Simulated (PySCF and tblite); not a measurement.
Results of a calculation; reference values are marked as such.
C₄H₆O, numbered as in [CH2:1]=[CH:2][C:3]([CH3:4])=[O:5].

Search: ETKDG and KDG, MMFF94s, GFN2-xTB, 90 starts; geometries at PBE0-D3(BJ)/def2-SVP. Energies: PBE0-D3(BJ)/def2-TZVP (IEF-PCM, chloroform), with GFN2-xTB thermal terms (modes under about 100 cm⁻¹ blended into free rotors). Symmetry numbers and mirror images are counted. Conformers within 3 kcal/mol (GFN2-xTB free energy) were kept, 8 at most. (PySCF 2.14, tblite 0.8.)

Torsions listed: C1–C2–C3–O5.

```
conformer  shape  symmetry  E(GFN2) kcal/mol
        1     0°        Cs              0.00
        2   179°        Cs              0.62
```

(1) Which of these conformers is the most populated at 298.15 K, and with what share?

(2) Give the DFT energies and free energies relative to the lowest, and all weights.

(3) How does its share change from 250 K to 373.15 K?

Answers

(1) Conformer 2, about 66 %. The lead over the next is within the error of the method.

(2) 
```
conformer  shape  E(DFT) kcal/mol  G(298.15 K) kcal/mol  weight %
        1     0°             0.62                  0.39      34.0
        2   179°             0.00                  0.00      66.0
```

(3) From 70 % to 62 %; the mixing entropy goes from 1.22 to 1.32 cal/(mol K).

Timing: the calculation behind this (11 atoms in its input) took 73 s of wall time on one thread of Arm Neoverse V2. The host was shared with other jobs.
